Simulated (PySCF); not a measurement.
Species: `N#CCC1CC1` (cyclopropylacetonitrile). The columns A, B, C and D hold Mulliken, IAO, Hirshfeld and ESP-fitted charges (e) of one PBE0/pcSseg-1 density (PySCF), in a shuffled order. Coordinates in Å (PBE0-D3(BJ)/def2-SVP); the density's dipole moment is (-3.84, -0.03, -1.46) D.

```json
{"atom": "N1", "x": "3.268", "y": "0.337", "z": "0.371", "A": "-0.488", "B": "-0.254", "C": "-0.233", "D": "-0.250"}
{"atom": "C2", "x": "2.225", "y": "0.392", "z": "-0.127", "A": "+0.472", "B": "+0.065", "C": "+0.082", "D": "+0.138"}
{"atom": "C3", "x": "0.903", "y": "0.446", "z": "-0.746", "A": "-0.626", "B": "-0.147", "C": "-0.035", "D": "-0.287"}
{"atom": "C4", "x": "-0.077", "y": "-0.524", "z": "-0.123", "A": "+0.109", "B": "-0.301", "C": "-0.033", "D": "-0.124"}
{"atom": "C5", "x": "-1.546", "y": "-0.230", "z": "-0.190", "A": "-0.355", "B": "-0.203", "C": "-0.086", "D": "-0.288"}
{"atom": "C6", "x": "-0.820", "y": "-0.143", "z": "1.120", "A": "-0.320", "B": "-0.191", "C": "-0.085", "D": "-0.286"}
{"atom": "H7", "x": "1.021", "y": "0.244", "z": "-1.824", "A": "+0.219", "B": "+0.178", "C": "+0.066", "D": "+0.178"}
{"atom": "H8", "x": "0.527", "y": "1.479", "z": "-0.659", "A": "+0.254", "B": "+0.156", "C": "+0.067", "D": "+0.171"}
{"atom": "H9", "x": "0.221", "y": "-1.573", "z": "-0.212", "A": "+0.118", "B": "+0.144", "C": "+0.052", "D": "+0.151"}
{"atom": "H10", "x": "-2.230", "y": "-1.066", "z": "-0.355", "A": "+0.153", "B": "+0.141", "C": "+0.052", "D": "+0.153"}
{"atom": "H11", "x": "-1.859", "y": "0.703", "z": "-0.667", "A": "+0.157", "B": "+0.132", "C": "+0.049", "D": "+0.144"}
{"atom": "H12", "x": "-0.635", "y": "0.850", "z": "1.540", "A": "+0.161", "B": "+0.137", "C": "+0.050", "D": "+0.147"}
{"atom": "H13", "x": "-0.999", "y": "-0.916", "z": "1.871", "A": "+0.146", "B": "+0.143", "C": "+0.054", "D": "+0.154"}
```

Task: Which column most likely holds the ESP-fitted charges?

Result: A. Σ q r misses the density's dipole by 0.06 D (A), 0.50 D (B), 0.85 D (D), 1.16 D (C). Charges fitted to the outside potential are the only set here that is tied to the molecule's multipoles.

Task: And the Hirshfeld charges?

Result: C. The mean sizes are 0.072 e (C), 0.169 e (B), 0.190 e (D), 0.275 e (A), and Hirshfeld charges are commonly the smallest of these schemes.

As computed, A = ESP-fitted, B = Mulliken, C = Hirshfeld, D = IAO. Hydrogens on carbon: ESP-fitted +0.12 to +0.25, Mulliken +0.13 to +0.18, Hirshfeld +0.05 to +0.07, IAO +0.14 to +0.18 e.

The ESP scheme fits charges at the nuclei, held to the total charge, to the electrostatic potential on points at 1.4 to 2.0 times the van der Waals radii. The Mulliken scheme counts on each atom the diagonal of the density matrix times the overlap matrix over that atom's basis functions.

One conformer (not necessarily the lowest) at the PBE0-D3(BJ)/def2-SVP geometry, without solvent, vibrations or thermal averaging.

Shape of the structure used: `[N:1]#[C:2][CH2:3][CH:4]1[CH2:5][CH2:6]1`: C2–C3–C4–C5 154°.

Time and hardware: the PBE0/pcSseg-1 NMR shielding run behind this (13 atoms in its input) took 8.4 s (wall time) on one thread of Intel Xeon 6975P-C, with a peak memory of 0.72 GiB. The host was shared, so the time is rough.
